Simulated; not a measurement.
The input, for the program:

```yaml
crystal:
  periodic: [false, false, false]
  atoms:
    - {symbol: B, position_ang: [0.000000, 0.000000, 1.877417]}
    - {symbol: Ga, position_ang: [0.000000, 0.000000, -0.036400]}
    - {symbol: N, position_ang: [0.000000, 0.000000, -1.841017]}
basis:
  gaussian: {orbitals: cc-pVDZ}
magnetization: {spin_polarized: true, initial_magnetization: 3}
correlation: {method: ccsdt_q, electrons: outside_noble_gas}
```

```sh
$ dft run in.yaml --threads 1 --pin off --events-out ev --progress --plain --max-ram 2393MiB
```

Log:

```
1039 factors; integrals over basis functions are off by at most 2.4e-7 eV
mean field evaluation 1: about -54475.6000 eV, gradient 2.1e1 eV
mean field evaluation 2: about -54475.6352 eV, gradient 2.1e1 eV
mean field evaluation 4: about -54479.2934 eV, gradient 3.7e0 eV
mean field evaluation 8: about -54479.9981 eV, gradient 1.1e0 eV
mean field evaluation 16: about -54480.2996 eV, gradient 5.0e-4 eV
mean field evaluation 32: about -54480.7653 eV, gradient 2.9e-6 eV
mean field evaluation 64: about -54479.7574 eV, gradient 5.0e0 eV
mean field evaluation 96: about -54480.2996 eV, gradient 4.3e-6 eV
mean field evaluation 128: about -54473.5223 eV, gradient 2.2e1 eV
mean field evaluation 160: about -54476.4293 eV, gradient 1.4e1 eV
...
mean field -54480.76529752 eV, -2002.1311962948 hartree, gradient 2.5e-6 eV, S^2 4.605898; 25 other end points of the search recorded, 0 dependent functions left out
determinant -54480.76529752 eV, -2002.1311962948 hartree, with singles and doubles -54486.95878045 eV, -2002.3588025944 hartree
determinant -54480.53700946 eV, -2002.1228068635 hartree, with singles and doubles -54486.75472923 eV, -2002.3513038503 hartree
determinant -54480.29962430 eV, -2002.1140831198 hartree, with singles and doubles -54486.72251962 eV, -2002.3501201689 hartree
determinant -54479.88173733 eV, -2002.0987260568 hartree, with singles and doubles -54485.98905030 eV, -2002.3231656687 hartree
determinant -54479.82323963 eV, -2002.0965763057 hartree, with singles and doubles -54486.21039879 eV, -2002.3313000755 hartree
determinant -54479.74871157 eV, -2002.0938374502 hartree, with singles and doubles -54486.30673315 eV, -2002.3348402979 hartree
determinant -54479.03801244 eV, -2002.0677197391 hartree, with singles and doubles -54485.28077025 eV, -2002.2971368571 hartree
determinant -54478.45004137 eV, -2002.0461122007 hartree, with singles and doubles -54485.23643902 eV, -2002.2955077143 hartree
determinant -54478.40813377 eV, -2002.0445721247 hartree, with singles and doubles -54484.48926224 eV, -2002.2680494742 hartree
determinant -54477.67379187 eV, -2002.0175855575 hartree, with singles and doubles -54485.10152956 eV, -2002.2905498830 hartree
determinant -54480.76529752 eV, -2002.1311962948 hartree, with singles and doubles -54487.04280755 eV, -2002.3618905333 hartree
determinant -54480.53700946 eV, -2002.1228068635 hartree, with singles and doubles -54486.87949051 eV, -2002.3558887427 hartree
determinant -54480.29962430 eV, -2002.1140831198 hartree, with singles and doubles -54486.77356451 eV, -2002.3519960342 hartree
determinant -54479.83358563 eV, -2002.0969565142 hartree, with singles and doubles -54486.94950210 eV, -2002.3584616213 hartree
determinant -54479.83358563 eV, -2002.0969565142 hartree, with singles and doubles -54486.98025308 eV, -2002.3595916990 hartree
16 core orbitals not correlated: weight in the atoms' cores, before any rotation towards them, 0.877 or more for the frozen orbitals, at most 0.119 for the correlated occupied ones
reference -54480.76529752 eV, -2002.1311962948 hartree; 7, 4 occupied and 32, 35 virtual orbitals, 1039 factors
second order -4.86207432 eV of doubles, -0.00000000 eV of singles
...
cycle  46  -6.92584551 eV  change   -1.4e-6 eV  update   1.2e-6
cycle  47  -6.92584540 eV  change    1.2e-7 eV  update   8.7e-7
cycle  48  -6.92584545 eV  change   -5.7e-8 eV  update   6.5e-7
cycle  49  -6.92584553 eV  change   -7.6e-8 eV  update   5.8e-7
cycle  50  -6.92584548 eV  change    5.0e-8 eV  update   4.8e-7
cycle  51  -6.92584569 eV  change   -2.1e-7 eV  update   4.2e-7
cycle  52  -6.92584611 eV  change   -4.2e-7 eV  update   3.7e-7
cycle  53  -6.92584650 eV  change   -4.0e-7 eV  update   2.6e-7
cycle  54  -6.92584707 eV  change   -5.7e-7 eV  update   2.6e-7
cycle  55  -6.92584726 eV  change   -1.8e-7 eV  update   2.0e-7
perturbative correction -0.23564497 eV, -0.0086597929 hartree
WARN: these amplitudes may be one of several solutions (largest doubles amplitude 0.57, level shift 0.00 eV)
Total energy: -54487.92678975 eV, -2002.3943762799 hartree
```

The determinant's ⟨S²⟩ is 4.61 against 3.75 for a pure state. The T1 diagnostic is 0.111.

Ran on 1 thread of Arm Neoverse V1, shared host: 1.9 min wall, 0.43 GiB peak host memory.
